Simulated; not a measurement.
`OCCCF` and `CCCF` differ in one atom or group.

PBE0-D4/def2-TZVP geometries, multiplicity 1. Each molecule was computed in one conformer, which needn't be the lowest.

```tsv
property	`OCCCF`
HOMO energy (ωB97M-V/def2-TZVPP) / eV	-10.42
size of the dipole moment (PBE/def2-TZVPP) / D	1.30
size of the dipole moment (B3LYP/def2-TZVPP) / D	1.38
size of the dipole moment (ωB97M-V/def2-TZVPP) / D	1.37
LUMO energy (PBE0/def2-TZVPP) / eV	1.09
LUMO energy (B3LYP/def2-TZVPP) / eV	0.69
```

Problem. What does the change do to each property? (Best estimate.)

Solution. The calculation gave: 
```csv
property,`CCCF`,shift
HOMO energy (ωB97M-V/def2-TZVPP) / eV,-11.65,-1.23
size of the dipole moment (PBE/def2-TZVPP) / D,1.69,0.39
size of the dipole moment (B3LYP/def2-TZVPP) / D,1.81,0.43
size of the dipole moment (ωB97M-V/def2-TZVPP) / D,1.81,0.44
LUMO energy (PBE0/def2-TZVPP) / eV,1.32,0.23
LUMO energy (B3LYP/def2-TZVPP) / eV,0.96,0.27
```

With PBE0 the HOMO falls by 1.31 eV and the LUMO rises by 0.23 eV, so the gap widens by about 1.54 eV. PBE moves the HOMO by -1.34 eV and ωB97M-V by -1.23 eV. Dipoles are sizes alone; their direction can turn.

B3LYP here is the variant with VWN-RPA as its local correlation; programs differ in this.

Positive LUMOs are unbound, so they and the gaps depend on the basis.

Wall-clock times of runs on species here (11 to 12 atoms): PBE0-D4/def2-TZVPP single point (2 runs), 1.7 to 2.9 s each; B97M-V/def2-TZVPP single point, 4 s; PBE0-D4/def2-TZVP relaxation (2 runs), 10 to 21 s each; PBE0-D4/def2-TZVP vibrational analysis, 71 s. They ran on 4 threads of Arm Neoverse V1 or Intel Xeon Platinum 8175M. The hosts were shared with other jobs. The program was a development build.
